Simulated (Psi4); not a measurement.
# BH3SO (SMILES OBS) at TPSS/6-31G(d) (spherical functions, sweep point 3)

Aim: the vertical ionisation energy of BH3SO at TPSS/6-31G* (spherical functions, sweep point 3), from 2 runs. Input form: a Python script.

The calculation is run with Psi4 1.11.

## 1. The structure to begin with

BH3SO: 6 atoms, total charge 0, spin state singlet. SMILES: `OBS`. Geometry: relaxed at PBE0-D4/def2-TZVP. This is one conformer, not always the lowest.

Bond lengths: O1–B2 1.351 Å, B2–S3 1.813 Å, O1–H4 0.961 Å, B2–H5 1.193 Å, S3–H6 1.340 Å. Angles: O1–B2–S3 121.4°, O1–B2–H5 118.0°, S3–B2–H5 120.6°, B2–O1–H4 115.3°, B2–S3–H6 96.0°.

## 2. The energy at TPSS/6-31G(d) (spherical functions, sweep point 3)

The input, calc.py:

```python
import psi4

psi4.set_memory('1600 MB')
psi4.set_num_threads(1)
psi4.core.set_output_file('output.dat', False)

geom = psi4.geometry("""
0 1
O     -2.08701353    -0.17083124    -1.89312763
B      0.10317905     0.32068652    -0.67671093
S      0.63664873    -0.74171750     2.53620143
H     -3.31287887    -1.10945821    -0.93617032
H      1.68998207     1.48078939    -1.77993304
H      2.97008255     0.22034207     2.74974048
units au
symmetry c1
""")

psi4.set_options({
    'basis': '6-31G*',
    'puream': True,
    'scf_type': 'pk',
    'dft_radial_points': 99,
    'dft_spherical_points': 590,
})

E, wfn = psi4.energy("tpss", return_wfn=True)
print(f'total energy {E:.8f} hartree = {E * 27.211386:.5f} eV')
```

Command:

```
$ python calc.py
```

output.dat, shortened:

```text
[...]
  Running in c1 symmetry.
[...]
  Nuclear repulsion =   88.768868558049263
[...]
  Multiplicity = 1
[...]
  Nalpha       = 16
  Nbeta        = 16
[...]
    Number of basis functions: 52
[...]
   @RKS iter   1:  -499.96370187655879   -1.64913e-01   1.23732e-02 ADIIS/DIIS
[...]
   @RKS iter   9:  -500.14870495091861   -6.94104e-09   3.92800e-07 DIIS
[...]
    Orbital Energies [Eh]
    ---------------------
    Doubly Occupied:
       1A    -88.348734     2A    -18.932024     3A     -7.736464
       4A     -6.630592     5A     -5.717382     6A     -5.712061
       7A     -5.708663     8A     -0.975354     9A     -0.691387
      10A     -0.530523    11A     -0.426353    12A     -0.380851
      13A     -0.336326    14A     -0.331882    15A     -0.276376
      16A     -0.242093
[...]
  @RKS Final Energy:  -500.14870495091861
   => Energetics <=
    Nuclear Repulsion Energy =             88.7688685580492631
    One-Electron Energy =                -864.8943170506913702
    Two-Electron Energy =                 315.5333346127868026
    DFT Exchange-Correlation Energy =     -39.5565910710632522
    Empirical Dispersion Energy =           0.0000000000000000
    VV10 Nonlocal Energy =                  0.0000000000000000
    Total Energy =                       -500.1487049509186136
[...]
 Multipole Moments:
 ------------------------------------------------------------------------------------
     Multipole            Electronic (a.u.)      Nuclear  (a.u.)        Total (a.u.)
 ------------------------------------------------------------------------------------
 L = 1.  Multiply by 2.5417464519 to convert [e a0] to [Debye]
 Dipole X            :         -0.8881310            0.7897433           -0.0983877
 Dipole Y            :         -0.5887520            0.4809352           -0.1078168
 Dipole Z            :          0.4682445           -0.3111451            0.1570994
 Magnitude           :                                                    0.2144408
[...]
```

On the terminal:

```text
total energy -500.14870495 hartree = -13609.73947 eV
```

Run time: 12 s. Hardware: 1 thread of Intel Xeon 6975P-C (Granite Rapids), shared host; peak memory 0.79 GiB.

## 3. The doublet cation

The input, job.py:

```python
import psi4

psi4.set_memory('1600 MB')
psi4.set_num_threads(1)
psi4.set_output_file('psi4.out', False)

m = psi4.geometry("""
1 2
O     -2.08701353    -0.17083124    -1.89312763
B      0.10317905     0.32068652    -0.67671093
S      0.63664873    -0.74171750     2.53620143
H     -3.31287887    -1.10945821    -0.93617032
H      1.68998207     1.48078939    -1.77993304
H      2.97008255     0.22034207     2.74974048
units au
symmetry c1
""")

psi4.set_options({
    'reference': 'uks',
    'puream': True,
    'scf_type': 'pk',
    'dft_radial_points': 99,
    'dft_spherical_points': 590,
    'maxiter': 150,
})

E = psi4.energy('tpss/6-31G*')
print(f'tpss/6-31G* energy: {E:.10f} Eh')
```

Command:

```
$ python job.py
```

psi4.out, shortened:

```text
[...]
  Running in c1 symmetry.
[...]
  Nuclear repulsion =   88.768868558049263
[...]
  Multiplicity = 2
[...]
  Nalpha       = 16
  Nbeta        = 15
[...]
    Number of basis functions: 52
[...]
   @UKS iter   1:  -499.61310167747962    1.85687e-01   1.15908e-02 DIIS/ADIIS
[...]
   @UKS iter  11:  -499.77618203304371   -1.23886e-08   2.19890e-07 DIIS
[...]
   @S^2 Observed:                7.562774346E-01
[...]
    Orbital Energies [Eh]
    ---------------------
    Alpha Occupied:
       1A    -88.685485     2A    -19.197780     3A     -8.071123
       4A     -6.882133     5A     -6.055397     6A     -6.047632
       7A     -6.042343     8A     -1.232815     9A     -1.010417
      10A     -0.775225    11A     -0.708919    12A     -0.642982
      13A     -0.605609    14A     -0.593602    15A     -0.563191
      16A     -0.533453
    Alpha Virtual:
      17A     -0.270334    18A     -0.259184    19A     -0.168874
      20A     -0.146133    21A     -0.061406    22A      0.001758
      23A      0.058439    24A      0.085354    25A      0.091851
[...]
  @UKS Final Energy:  -499.77618203304371
   => Energetics <=
    Nuclear Repulsion Energy =             88.7688685580492631
    One-Electron Energy =                -855.7171019984037912
    Two-Electron Energy =                 306.4108534501489771
    DFT Exchange-Correlation Energy =     -39.2388020428381594
    Empirical Dispersion Energy =           0.0000000000000000
    VV10 Nonlocal Energy =                  0.0000000000000000
    Total Energy =                       -499.7761820330437104
[...]
 Multipole Moments:
 ------------------------------------------------------------------------------------
     Multipole            Electronic (a.u.)      Nuclear  (a.u.)        Total (a.u.)
 ------------------------------------------------------------------------------------
 L = 1.  Multiply by 2.5417464519 to convert [e a0] to [Debye]
 Dipole X            :         -0.4642294            0.7897433            0.3255139
 Dipole Y            :         -0.6456012            0.4809352           -0.1646660
 Dipole Z            :          1.0787066           -0.3111451            0.7675615
 Magnitude           :                                                    0.8498381
[...]
```

The script printed:

```text
tpss/6-31G* energy: -499.7761820330 Eh
```

Wall time 26 s (1 thread of Intel Xeon 6975P-C (Granite Rapids), shared host); peak memory 0.79 GiB.

## 4. Summary of results

Level: TPSS/6-31G* (spherical functions, sweep point 3).

| quantity | value |
| --- | --- |
| singlet BH3SO: total energy | -500.14870 Eh |
| singlet BH3SO: dipole moment | 0.55 D |
| singlet BH3SO: HOMO energy | -6.59 eV |
| singlet BH3SO: LUMO energy | -0.46 eV |
| singlet BH3SO: HOMO–LUMO gap | 6.13 eV |
| doublet cation: total energy | -499.77618 Eh |
| doublet cation: HOMO energy (highest over α and β) | -14.39 eV |
| doublet cation: LUMO energy (lowest over α and β) | -13.60 eV |
| doublet cation: ⟨S²⟩ | 0.756 |
| vertical ionisation energy (to the doublet cation) | 10.137 eV |

Removing an electron at fixed nuclei costs 10.14 eV (978 kJ/mol). −ε(HOMO) before ionisation, 6.59 eV, is 3.55 eV below this ionisation energy.
